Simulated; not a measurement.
## SeH⁺, singlet: stretch scan

Starting geometry (PBE0/def2-TZVP stationary point for this spin):

```xyz
2

Se    0.0000    0.0000    0.0000
H     0.0000    0.0000    1.4900
```

From there H2 moves along the line of the two atoms named below, all else staying in place; atoms are numbered as listed. Energies are in kcal/mol, counted from the starting geometry at the same level.

Basis aug-cc-pVDZ. Only valence electrons are correlated (noble-gas cores and the filled d shells of p-block atoms frozen). Prefix R: restricted or restricted open-shell reference. Active spaces: valence = (6e, 5o) chosen from the atoms' valence shells. No spin–orbit coupling is included, and no scalar relativity.

The determinant fills πx and πy unequally, so it is a mixture of Σ and Δ, which weighs on every level built on one determinant. Runs in a small pair space aren't shown, since their orbitals change along the scan.

Full CI is exact within this basis and frozen core; it isn't the basis-set limit.

```csv
distance Se1-H2 (Å),full CI,unpaired electrons (full CI),error RHF,error CISD,error CASSCF (valence space),error NEVPT2 (valence space),error MRCISD (valence space),error MRCISD+Q (valence space)
1.200,34.5,2.02,-2.4,-0.7,1.1,0.8,0.0,0.0
1.367,4.9,2.02,-1.2,-0.3,0.5,0.3,0.0,0.0
1.490,0.0,2.03,0.0,0.0,0.0,0.0,0.0,0.0
1.621,3.0,2.03,1.5,0.4,-0.6,-0.3,0.0,0.0
1.813,14.4,2.06,4.2,1.2,-1.5,-0.7,0.0,0.0
2.037,30.4,2.11,8.3,2.5,-2.4,-0.9,-0.1,0.0
2.427,54.2,2.35,17.1,5.8,-3.8,-1.2,-0.1,0.0
2.711,65.9,2.68,24.3,9.0,-4.8,-1.3,-0.2,0.0
3.289,77.9,3.49,38.7,16.8,-6.4,-1.7,-0.5,-0.1
4.092,81.9,3.95,53.3,25.4,-7.2,-2.0,-0.7,-0.3
5.158,82.5,4.01,61.6,30.0,-7.3,-2.1,-0.8,-0.3
```

Unpaired electrons are Σ n²(2−n)² over natural occupations. Errors are those of relative energies. In total energy the starting point itself misses full CI by: RHF 85.4, CISD 12.9, CASSCF (valence space) 58.1, NEVPT2 (valence space) 13.2, MRCISD (valence space) 2.3, MRCISD+Q (valence space) -0.6 kcal/mol.

Spread of the error over the points with a reference, to 5.158 Å (largest less smallest): MRCISD+Q (valence space) 0.4, MRCISD (valence space) 0.8, NEVPT2 (valence space) 2.9, CASSCF (valence space) 8.4, CISD 30.7, RHF 64.0 kcal/mol.

Going outwards, the relative energy of RHF first misses by more than 1.0 kcal/mol at 1.621 Å.

Going outwards, the relative energy of CISD first misses by more than 1.0 kcal/mol at 1.813 Å.

Going outwards, the relative energy of NEVPT2 (valence space) first misses by more than 1.0 kcal/mol at 2.427 Å.

RHF keeps both spins in the same orbitals, so it can't give open-shell fragments and ends 61.6 kcal/mol too high at 5.158 Å. MRCISD+Q (valence space) stays parallel to the reference within 0.4 kcal/mol over the points shown. CISD is cut at a fixed excitation level from one determinant, and lies 30.0 kcal/mol too high at 5.158 Å. CASSCF lacks dynamic correlation, of which the bound molecule has more, so its curve rises 7.3 kcal/mol too little out to 5.158 Å.

Time and hardware: 243 timed runs behind this (inputs of 2 atoms) needed 0.78 to 58 s of wall time each (median 3.3 s), on one thread of Arm Neoverse V1. For example: PBE0/aug-cc-pVDZ (22 runs), 0.78 to 22 s each; PBE/aug-cc-pVDZ (11 runs), 2.7 to 19 s each. Launch command: `dft run in.yaml --threads 1 --pin off --events-out ev --progress --plain --max-ram 2393MiB`. Each time covers all that its run computed. The hosts were shared with other jobs. The program was a development build.
